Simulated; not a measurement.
# The pair H₂S···H₄Si: a pair, distance and angle

A grid of calculations on the pair H₂S···H₄Si, to see where the energy is lowest and how it rises around there.

Program: an electronic-structure code. Level of theory: RKS B3LYP-D4/def2-TZVPD. These are calculated values, not measurements.

## Step 1: Starting geometry

8 atoms, charge 0, spin multiplicity 1.

Atoms are counted from 1 here; the program's logs count them from 0.

Bond lengths: S1–H2 1.362 Å, S1–H3 1.362 Å, Si4–H5 1.499 Å, Si4–H6 1.500 Å, Si4–H7 1.504 Å, Si4–H8 1.501 Å. Angles: H2–S1–H3 91.8°, H5–Si4–H6 110.3°, H5–Si4–H7 109.1°, H5–Si4–H8 110.1°, H6–Si4–H7 108.8°, H6–Si4–H8 109.8°, H7–Si4–H8 108.6°.

Geometry (Å):

```mol
H6SSi
  3D, bonds by distance, orders not assigned

  8  6  0  0  0  0  0  0  0  0999 V2000
   -0.1740   -0.5224   -2.2906 S   0  0
   -0.8064    0.6817   -2.3532 H   0  0
    1.0508    0.0737   -2.2721 H   0  0
   -0.0163   -0.0510    1.3739 Si  0  0
   -1.0609   -1.0957    1.1220 H   0  0
    1.3170   -0.5163    0.8670 H   0  0
    0.0875    0.1957    2.8541 H   0  0
   -0.3978    1.2343    0.6988 H   0  0
  1  2  8  0
  1  3  8  0
  4  5  8  0
  4  6  8  0
  4  7  8  0
  4  8  8  0
M  END
```

This geometry comes from a loose relaxation at PBE in a small basis, which is not shown.

## Step 2: Relaxing the molecule

input.yaml reads:

```yaml
crystal:
  periodic: [false, false, false]
  atoms:
    - { symbol: S, position_ang: [-0.173959, -0.522423, -2.290601] }
    - { symbol: H, position_ang: [-0.806363, 0.681681, -2.353231] }
    - { symbol: H, position_ang: [1.050803, 0.07369, -2.272076] }
    - { symbol: Si, position_ang: [-0.016349, -0.050958, 1.373894] }
    - { symbol: H, position_ang: [-1.060941, -1.095714, 1.122035] }
    - { symbol: H, position_ang: [1.316952, -0.516342, 0.866962] }
    - { symbol: H, position_ang: [0.087532, 0.195706, 2.854121] }
    - { symbol: H, position_ang: [-0.397776, 1.23426, 0.698795] }
basis:
  gaussian: { orbitals: def2-TZVPD }
hamiltonian:
  xc: { name: B3LYP }
  dispersion: d4
output:
  forces: true
relax:
  f_tol: 0.003
  max_steps: 120
```

Command:

```sh
> dft run input.yaml --threads 1 --pin off --max-ram 2560MiB --backend cpu --events-out ev --progress --plain --runs-dir out
```

The program printed:

```text
Warning: RAYON_NUM_THREADS=1 ignored (pool sized by the plan → 1); use --threads N
The last accepted step is kept in <dir> (removed where the run ends without a failure and the disk answers)
Engine: dft, aarch64-unknown-linux-gnu
Functional definition: B3LYP
  parameter a0 = 0.2
  parameter ax = 0.72
  parameter ac = 0.81
  exchange = (1 - a0 - ax)*slater_x + ax*b88_x + a0*exact_x
  correlation = (1 - ac)*vwn_rpa_c + ac*lyp_c
891 factors; their error is unknown
mean field evaluation 1: about -18811.4876 eV, gradient 1.6e1 eV
mean field evaluation 2: about -18811.9087 eV, gradient 1.4e1 eV
mean field evaluation 4: about -18812.3487 eV, gradient 5.8e-1 eV
mean field evaluation 8: about -18812.3708 eV, gradient 5.9e-3 eV
mean field -18812.37083555 eV, -691.3418767235 hartree, gradient 4.1e-5 eV, S^2 0.000000; 0 other end points of the search recorded, 0 dependent functions left out
the calculation of the forces begins
reference -18812.37113788 eV, -691.3418878340 hartree; 18, 18 occupied and 125, 125 virtual orbitals, 891 factors
relax step   1: F+E_penalty+E_count = -18812.53505144 eV  Δ(F+E_penalty+E_count) = +0.000e0 eV  max|allowed force component| = 6.485e-1 eV/Å  Δτ_max = 0.0000 Å  (26 SCF iters, accepted)
these checks for a lower state are left out or cut short: starts, cluster_reference, orbital_swaps, neighbouring_geometries, increment
891 factors; their error is unknown
mean field evaluation 16: about -18812.4088 eV, gradient 8.8e-2 eV
mean field -18812.40883766 eV, -691.3432732755 hartree, gradient 7.6e-6 eV, S^2 0.000000; 0 other end points of the search recorded, 0 dependent functions left out
the calculation of the forces begins
reference -18812.40914336 eV, -691.3432845095 hartree; 18, 18 occupied and 125, 125 virtual orbitals, 891 factors
relax step   2: F+E_penalty+E_count = -18812.55909910 eV  Δ(F+E_penalty+E_count) = -2.405e-2 eV  max|allowed force component| = 2.592e-1 eV/Å  Δτ_max = 0.1582 Å  (31 SCF iters, accepted)
these checks for a lower state are left out or cut short: starts, cluster_reference, orbital_swaps, neighbouring_geometries, increment
891 factors; their error is unknown
mean field -18812.40732949 eV, -691.3432178511 hartree, gradient 8.3e-6 eV, S^2 0.000000; 0 other end points of the search recorded, 0 dependent functions left out
the calculation of the forces begins
reference -18812.40763342 eV, -691.3432290202 hartree; 18, 18 occupied and 125, 125 virtual orbitals, 891 factors
relax step   3: F+E_penalty+E_count = -18812.56247283 eV  Δ(F+E_penalty+E_count) = -3.374e-3 eV  max|allowed force component| = 2.860e-2 eV/Å  Δτ_max = 0.0611 Å  (31 SCF iters, accepted)
[... from here on, the SCF cycles and remarks between the steps are left out ...]
relax step   4: F+E_penalty+E_count = -18812.56258085 eV  Δ(F+E_penalty+E_count) = -1.080e-4 eV  max|allowed force component| = 4.916e-3 eV/Å  Δτ_max = 0.0136 Å  (25 SCF iters, accepted)
relax step   5: F+E_penalty+E_count = -18812.56258707 eV  Δ(F+E_penalty+E_count) = -6.224e-6 eV  max|allowed force component| = 8.004e-4 eV/Å  Δτ_max = 0.0022 Å  (24 SCF iters, accepted)
relax step   6: F+E_penalty+E_count = -18812.56260437 eV  Δ(F+E_penalty+E_count) = -1.730e-5 eV  max|allowed force component| = 5.197e-3 eV/Å  Δτ_max = 0.0069 Å  (31 SCF iters, accepted)
relax step   7: F+E_penalty+E_count = -18812.56262505 eV  Δ(F+E_penalty+E_count) = -2.068e-5 eV  max|allowed force component| = 7.983e-3 eV/Å  Δτ_max = 0.0138 Å  (30 SCF iters, accepted)
relax step   8: F+E_penalty+E_count = -18812.56263342 eV  Δ(F+E_penalty+E_count) = -8.374e-6 eV  max|allowed force component| = 6.891e-3 eV/Å  Δτ_max = 0.0074 Å  (31 SCF iters, accepted)
relax step   9: F+E_penalty+E_count = -18812.56264075 eV  Δ(F+E_penalty+E_count) = -7.331e-6 eV  max|allowed force component| = 8.480e-3 eV/Å  Δτ_max = 0.0089 Å  (31 SCF iters, accepted)
relax step  10: F+E_penalty+E_count = -18812.56264716 eV  Δ(F+E_penalty+E_count) = -6.405e-6 eV  max|allowed force component| = 8.443e-3 eV/Å  Δτ_max = 0.0105 Å  (31 SCF iters, accepted)
relax step  11: F+E_penalty+E_count = -18812.56265398 eV  Δ(F+E_penalty+E_count) = -6.817e-6 eV  max|allowed force component| = 2.045e-2 eV/Å  Δτ_max = 0.0250 Å  (30 SCF iters, accepted)
relax step  12: F+E_penalty+E_count = -18812.56266228 eV  Δ(F+E_penalty+E_count) = -8.300e-6 eV  max|allowed force component| = 2.124e-2 eV/Å  Δτ_max = 0.0065 Å  (31 SCF iters, accepted)
relax step  13: F+E_penalty+E_count = -18812.56267311 eV  Δ(F+E_penalty+E_count) = -1.083e-5 eV  max|allowed force component| = 1.669e-2 eV/Å  Δτ_max = 0.0074 Å  (24 SCF iters, accepted)
relax step  14: F+E_penalty+E_count = -18812.56269239 eV  Δ(F+E_penalty+E_count) = -1.928e-5 eV  max|allowed force component| = 1.623e-2 eV/Å  Δτ_max = 0.0203 Å  (30 SCF iters, accepted)
relax step  15: F+E_penalty+E_count = -18812.56270562 eV  Δ(F+E_penalty+E_count) = -1.324e-5 eV  max|allowed force component| = 2.432e-2 eV/Å  Δτ_max = 0.0237 Å  (29 SCF iters, accepted)
relax step  16: F+E_penalty+E_count = -18812.56271610 eV  Δ(F+E_penalty+E_count) = -1.048e-5 eV  max|allowed force component| = 1.974e-2 eV/Å  Δτ_max = 0.0040 Å  (24 SCF iters, accepted)
relax step  17: F+E_penalty+E_count = -18812.56274318 eV  Δ(F+E_penalty+E_count) = -2.707e-5 eV  max|allowed force component| = 9.529e-3 eV/Å  Δτ_max = 0.0202 Å  (30 SCF iters, accepted)
relax step  18: F+E_penalty+E_count = -18812.56275919 eV  Δ(F+E_penalty+E_count) = -1.601e-5 eV  max|allowed force component| = 2.780e-2 eV/Å  Δτ_max = 0.0349 Å  (29 SCF iters, accepted)
relax step  19: F+E_penalty+E_count = -18812.56277476 eV  Δ(F+E_penalty+E_count) = -1.557e-5 eV  max|allowed force component| = 1.242e-2 eV/Å  Δτ_max = 0.0018 Å  (24 SCF iters, accepted)
relax step  20: F+E_penalty+E_count = -18812.56278096 eV  Δ(F+E_penalty+E_count) = -6.205e-6 eV  max|allowed force component| = 4.716e-3 eV/Å  Δτ_max = 0.0034 Å  (25 SCF iters, accepted)
relax step  21: F+E_penalty+E_count = -18812.56279870 eV  Δ(F+E_penalty+E_count) = -1.774e-5 eV  max|allowed force component| = 4.027e-3 eV/Å  Δτ_max = 0.0201 Å  (30 SCF iters, accepted)
relax step  22: F+E_penalty+E_count = -18812.56269178 eV  Δ(F+E_penalty+E_count) = +1.069e-4 eV  max|allowed force component| = 8.059e-2 eV/Å  Δτ_max = 0.0537 Å  (29 SCF iters, rejected (line search))
relax step  23: F+E_penalty+E_count = -18812.56281241 eV  Δ(F+E_penalty+E_count) = -1.371e-5 eV  max|allowed force component| = 1.783e-2 eV/Å  Δτ_max = 0.0251 Å  (30 SCF iters, accepted)
relax step  24: F+E_penalty+E_count = -18812.56281946 eV  Δ(F+E_penalty+E_count) = -7.047e-6 eV  max|allowed force component| = 1.531e-2 eV/Å  Δτ_max = 0.0079 Å  (31 SCF iters, accepted)
relax step  25: F+E_penalty+E_count = -18812.56283429 eV  Δ(F+E_penalty+E_count) = -1.483e-5 eV  max|allowed force component| = 8.671e-3 eV/Å  Δτ_max = 0.0179 Å  (30 SCF iters, accepted)
relax step  26: F+E_penalty+E_count = -18812.56279143 eV  Δ(F+E_penalty+E_count) = +4.286e-5 eV  max|allowed force component| = 5.411e-2 eV/Å  Δτ_max = 0.0479 Å  (29 SCF iters, rejected (line search))
relax step  27: F+E_penalty+E_count = -18812.56284598 eV  Δ(F+E_penalty+E_count) = -1.169e-5 eV  max|allowed force component| = 1.338e-2 eV/Å  Δτ_max = 0.0234 Å  (30 SCF iters, accepted)
relax step  28: F+E_penalty+E_count = -18812.56284840 eV  Δ(F+E_penalty+E_count) = -2.422e-6 eV  max|allowed force component| = 1.787e-2 eV/Å  Δτ_max = 0.0109 Å  (31 SCF iters, accepted)
relax step  29: F+E_penalty+E_count = -18812.56285487 eV  Δ(F+E_penalty+E_count) = -6.477e-6 eV  max|allowed force component| = 1.277e-2 eV/Å  Δτ_max = 0.0042 Å  (24 SCF iters, accepted)
relax step  30: F+E_penalty+E_count = -18812.56286382 eV  Δ(F+E_penalty+E_count) = -8.943e-6 eV  max|allowed force component| = 2.041e-3 eV/Å  Δτ_max = 0.0102 Å  (31 SCF iters, accepted)
relax step  31: F+E_penalty+E_count = -18812.56287261 eV  Δ(F+E_penalty+E_count) = -8.788e-6 eV  max|allowed force component| = 7.766e-3 eV/Å  Δτ_max = 0.0233 Å  (30 SCF iters, accepted)
relax step  32: F+E_penalty+E_count = -18812.56287412 eV  Δ(F+E_penalty+E_count) = -1.519e-6 eV  max|allowed force component| = 1.862e-2 eV/Å  Δτ_max = 0.0221 Å  (30 SCF iters, accepted)
relax step  33: F+E_penalty+E_count = -18812.56288023 eV  Δ(F+E_penalty+E_count) = -6.109e-6 eV  max|allowed force component| = 6.523e-3 eV/Å  Δτ_max = 0.0041 Å  (24 SCF iters, accepted)
relax step  34: F+E_penalty+E_count = -18812.56288343 eV  Δ(F+E_penalty+E_count) = -3.195e-6 eV  max|allowed force component| = 1.956e-3 eV/Å  Δτ_max = 0.0070 Å  (31 SCF iters, accepted)
relax step  35: F+E_penalty+E_count = -18812.56288777 eV  Δ(F+E_penalty+E_count) = -4.343e-6 eV  max|allowed force component| = 9.209e-3 eV/Å  Δτ_max = 0.0231 Å  (30 SCF iters, accepted)
relax step  36: F+E_penalty+E_count = -18812.56288724 eV  Δ(F+E_penalty+E_count) = +5.295e-7 eV  max|allowed force component| = 1.471e-2 eV/Å  Δτ_max = 0.0200 Å  (30 SCF iters, rejected (line search))
relax step  37: F+E_penalty+E_count = -18812.56289169 eV  Δ(F+E_penalty+E_count) = -3.917e-6 eV  max|allowed force component| = 4.128e-3 eV/Å  Δτ_max = 0.0098 Å  (31 SCF iters, accepted)
relax step  38: F+E_penalty+E_count = -18812.56289496 eV  Δ(F+E_penalty+E_count) = -3.275e-6 eV  max|allowed force component| = 4.266e-3 eV/Å  Δτ_max = 0.0172 Å  (30 SCF iters, accepted)
relax step  39: F+E_penalty+E_count = -18812.56289583 eV  Δ(F+E_penalty+E_count) = -8.706e-7 eV  max|allowed force component| = 6.585e-3 eV/Å  Δτ_max = 0.0099 Å  (31 SCF iters, accepted)
relax step  40: F+E_penalty+E_count = -18812.56289646 eV  Δ(F+E_penalty+E_count) = -6.264e-7 eV  max|allowed force component| = 6.172e-3 eV/Å  Δτ_max = 0.0019 Å  (23 SCF iters, accepted)
these checks for a lower state are left out or cut short: starts, cluster_reference, orbital_swaps, neighbouring_geometries, increment
891 factors; their error is unknown
mean field -18812.40666332 eV, -691.3431933699 hartree, gradient 1.1e-5 eV, S^2 0.000000; 0 other end points of the search recorded, 0 dependent functions left out
the calculation of the forces begins
reference -18812.40696773 eV, -691.3432045566 hartree; 18, 18 occupied and 125, 125 virtual orbitals, 891 factors
relax step  41: F+E_penalty+E_count = -18812.56289752 eV  Δ(F+E_penalty+E_count) = -1.056e-6 eV  max|allowed force component| = 2.471e-3 eV/Å  Δτ_max = 0.0036 Å  (24 SCF iters, accepted)
891 factors; their error is unknown
mean field evaluation 288: about -18812.3803 eV, gradient 1.9e0 eV
mean field -18812.40666332 eV, -691.3431933699 hartree, gradient 1.1e-5 eV, S^2 0.000000; 1 other end points of the search recorded, 0 dependent functions left out
the calculation of the forces begins
reference -18812.40696773 eV, -691.3432045566 hartree; 18, 18 occupied and 125, 125 virtual orbitals, 891 factors
Total energy: -18812.56320192 eV, -691.3489460573 hartree
Atom 0 at     0.016883    -0.535465    -2.349993 Å, force    -0.000020     0.002471    -0.000325 eV/Å
Atom 1 at    -0.996552     0.341754    -2.433741 Å, force     0.000881    -0.001164     0.000157 eV/Å
Atom 2 at     0.941112     0.435807    -2.427552 Å, force    -0.000897    -0.001333     0.000118 eV/Å
Atom 3 at     0.007776    -0.051651     1.435195 Å, force    -0.000205     0.000789    -0.000657 eV/Å
Atom 4 at    -1.141006    -0.910835     1.075562 Å, force     0.000330    -0.000223     0.000178 eV/Å
Atom 5 at     1.275069    -0.707997     1.047009 Å, force    -0.000385    -0.000063     0.000393 eV/Å
Atom 6 at     0.006506     0.172103     2.901232 Å, force     0.000124    -0.000332     0.000023 eV/Å
Atom 7 at    -0.109888     1.256183     0.752187 Å, force     0.000173    -0.000144     0.000113 eV/Å
Dipole moment:    -0.009320     0.181287    -0.077211 e Å
```

Run time: 2.7 min. Hardware: 1 thread of Arm Neoverse V2, shared host; peak memory 0.25 GiB.

Along the way: (not every step is listed)

```
step  energy from step 1 (eV)  largest force component (eV/Å)
   1                   0.0000                          0.6485
   2                  -0.0240                          0.2592
   3                  -0.0274                          0.0286
   4                  -0.0275                          0.0049
   5                  -0.0275                          0.0008
   6                  -0.0276                          0.0052
   7                  -0.0276                          0.0080
   8                  -0.0276                          0.0069
   9                  -0.0276                          0.0085
  11                  -0.0276                          0.0204
  13                  -0.0276                          0.0167
  15                  -0.0277                          0.0243
  17                  -0.0277                          0.0095
  19                  -0.0277                          0.0124
  21                  -0.0277                          0.0040
  23                  -0.0278                          0.0178
  25                  -0.0278                          0.0087
  27                  -0.0278                          0.0134
  29                  -0.0278                          0.0128
  31                  -0.0278                          0.0078
  33                  -0.0278                          0.0065
  35                  -0.0278                          0.0092
  36                  -0.0278                          0.0147
  37                  -0.0278                          0.0041
  38                  -0.0278                          0.0043
  39                  -0.0278                          0.0066
  40                  -0.0278                          0.0062
  41                  -0.0278                          0.0025
```

Close pairs (by a distance rule), those that changed most:

```
  bond  before (Å)  after (Å)  change (Å)
Si4–H6       1.500      1.479      -0.021
Si4–H7       1.504      1.483      -0.021
Si4–H8       1.501      1.480      -0.021
Si4–H5       1.499      1.479      -0.020
 S1–H3       1.362      1.343      -0.019
 S1–H2       1.362      1.343      -0.019
```

## Step 3: The part SiH4 alone, at the geometry typed

input.yaml reads:

```yaml
crystal:
  periodic: [false, false, false]
  atoms:
    - { symbol: Si, position_ang: [0.007776, -0.051651, 1.435195] }
    - { symbol: H, position_ang: [-1.141006, -0.910835, 1.075562] }
    - { symbol: H, position_ang: [1.275069, -0.707997, 1.047009] }
    - { symbol: H, position_ang: [0.006506, 0.172103, 2.901232] }
    - { symbol: H, position_ang: [-0.109888, 1.256183, 0.752187] }
basis:
  gaussian: { orbitals: def2-TZVPD }
hamiltonian:
  xc: { name: B3LYP }
  dispersion: d4
output:
  forces: true
```

Command:

```sh
> dft run input.yaml --threads 1 --pin off --max-ram 2560MiB --backend cpu --events-out ev --progress --plain --runs-dir out
```

The program printed, cut to the lines that bear on the results:

```text
Warning: RAYON_NUM_THREADS=1 ignored (pool sized by the plan → 1); use --threads N
[...]
[... 1 set-up line as earlier in the session ...]
[...]
493 factors; their error is unknown
[...]
mean field -7943.45412967 eV, -291.9165549987 hartree, gradient 1.1e-5 eV, S^2 0.000000; 0 other end points of the search recorded, 0 dependent functions left out
[...]
reference -7943.45434095 eV, -291.9165627632 hartree; 9, 9 occupied and 70, 70 virtual orbitals, 493 factors
Total energy: -7943.52300663 eV, -291.9190861802 hartree
Atom 0 at     0.007776    -0.051651     1.435195 Å, force    -0.001325     0.064037     0.138152 eV/Å
Atom 1 at    -1.141006    -0.910835     1.075562 Å, force    -0.004183    -0.018827    -0.034796 eV/Å
Atom 2 at     1.275069    -0.707997     1.047009 Å, force     0.004913    -0.017691    -0.034695 eV/Å
Atom 3 at     0.006506     0.172103     2.901232 Å, force     0.000438    -0.015242    -0.033951 eV/Å
Atom 4 at    -0.109888     1.256183     0.752187 Å, force     0.000157    -0.012277    -0.034709 eV/Å
Dipole moment:     0.000092    -0.003532    -0.007730 e Å
```

Run time: 1 s. Hardware: 1 thread of Arm Neoverse V2, shared host; peak memory 0.1 GiB.

## Step 4: The part H₂S alone, at the geometry typed

input.yaml reads:

```yaml
crystal:
  periodic: [false, false, false]
  atoms:
    - { symbol: S, position_ang: [0.016883, -0.535465, -2.349993] }
    - { symbol: H, position_ang: [-0.996552, 0.341754, -2.433741] }
    - { symbol: H, position_ang: [0.941112, 0.435807, -2.427552] }
basis:
  gaussian: { orbitals: def2-TZVPD }
hamiltonian:
  xc: { name: B3LYP }
  dispersion: d4
output:
  forces: true
```

Command:

```sh
> dft run input.yaml --threads 1 --pin off --max-ram 2560MiB --backend cpu --events-out ev --progress --plain --runs-dir out
```

The program printed, cut to the lines that bear on the results:

```text
Warning: RAYON_NUM_THREADS=1 ignored (pool sized by the plan → 1); use --threads N
[...]
[... 1 set-up line as earlier in the session ...]
[...]
398 factors; their error is unknown
[...]
mean field -10868.95894847 eV, -399.4268741114 hartree, gradient 5.5e-5 eV, S^2 0.000000; 0 other end points of the search recorded, 0 dependent functions left out
[...]
reference -10868.95915703 eV, -399.4268817758 hartree; 9, 9 occupied and 55, 55 virtual orbitals, 398 factors
Total energy: -10868.98359286 eV, -399.4277797759 hartree
Atom 0 at     0.016883    -0.535465    -2.349993 Å, force    -0.000092     0.001906    -0.000166 eV/Å
Atom 1 at    -0.996552     0.341754    -2.433741 Å, force    -0.000543    -0.000981     0.000081 eV/Å
Atom 2 at     0.941112     0.435807    -2.427552 Å, force     0.000635    -0.000924     0.000085 eV/Å
Dipole moment:    -0.009722     0.201445    -0.017579 e Å
```

It took 0.65 s on 1 thread of Arm Neoverse V2, shared host; peak memory 0.09 GiB.

## Step 5: The grid

The axes are (1) distance Si4···S1: 9 values from 3.205 to 5.205 Å; (2) turn of S1, H2, H3 about Si4: 9 values from −90.0 °.

Nothing else is relaxed (both partners rigid). Energies count from the two partners far apart, frozen as in the relaxed pair, each in its own basis (no counterpoise correction). Points are written as (first, second).

Below, 3 of the grid's runs; all are launched alike.

## Step 6: Point (3.712 Å, 0.0°)

input.yaml reads:

```yaml
crystal:
  periodic: [false, false, false]
  atoms:
    - { symbol: S, position_ang: [0.016635, -0.52228, -2.246839] }
    - { symbol: H, position_ang: [-0.996801, 0.354938, -2.330587] }
    - { symbol: H, position_ang: [0.940863, 0.448992, -2.324398] }
    - { symbol: Si, position_ang: [0.007776, -0.051651, 1.435195] }
    - { symbol: H, position_ang: [-1.141006, -0.910835, 1.075562] }
    - { symbol: H, position_ang: [1.275069, -0.707997, 1.047009] }
    - { symbol: H, position_ang: [0.006506, 0.172103, 2.901232] }
    - { symbol: H, position_ang: [-0.109888, 1.256183, 0.752187] }
basis:
  gaussian: { orbitals: def2-TZVPD }
hamiltonian:
  xc: { name: B3LYP }
  dispersion: d4
output:
  forces: true
```

Command:

```sh
> dft run input.yaml --threads 1 --pin off --max-ram 2560MiB --backend cpu --events-out ev --progress --plain --runs-dir out
```

The program printed, cut to the lines that bear on the results:

```text
Warning: RAYON_NUM_THREADS=1 ignored (pool sized by the plan → 1); use --threads N
[...]
[... 1 set-up line as earlier in the session ...]
[...]
891 factors; their error is unknown
[...]
mean field -18812.39900589 eV, -691.3429119645 hartree, gradient 4.3e-5 eV, S^2 0.000000; 0 other end points of the search recorded, 0 dependent functions left out
[...]
reference -18812.39930856 eV, -691.3429230875 hartree; 18, 18 occupied and 125, 125 virtual orbitals, 891 factors
Total energy: -18812.56172209 eV, -691.3488916746 hartree
Atom 0 at     0.016635    -0.522280    -2.246839 Å, force    -0.000034     0.000112    -0.027820 eV/Å
Atom 1 at    -0.996801     0.354938    -2.330587 Å, force     0.001597    -0.001882    -0.001062 eV/Å
Atom 2 at     0.940863     0.448992    -2.324398 Å, force    -0.001582    -0.002053    -0.001052 eV/Å
Atom 3 at     0.007776    -0.051651     1.435195 Å, force    -0.000194    -0.002920    -0.003570 eV/Å
Atom 4 at    -1.141006    -0.910835     1.075562 Å, force     0.000481     0.001841     0.008502 eV/Å
Atom 5 at     1.275069    -0.707997     1.047009 Å, force    -0.000564     0.001942     0.008861 eV/Å
Atom 6 at     0.006506     0.172103     2.901232 Å, force     0.000097     0.001189     0.006101 eV/Å
Atom 7 at    -0.109888     1.256183     0.752187 Å, force     0.000199     0.001771     0.010040 eV/Å
Dipole moment:    -0.009315     0.180084    -0.082700 e Å
```

Run time: 3.7 s. Hardware: 1 thread of Arm Neoverse V2, shared host; peak memory 0.24 GiB.

That is −5.3 kJ/mol from the zero.

(Part 1 of 2 ends here.)
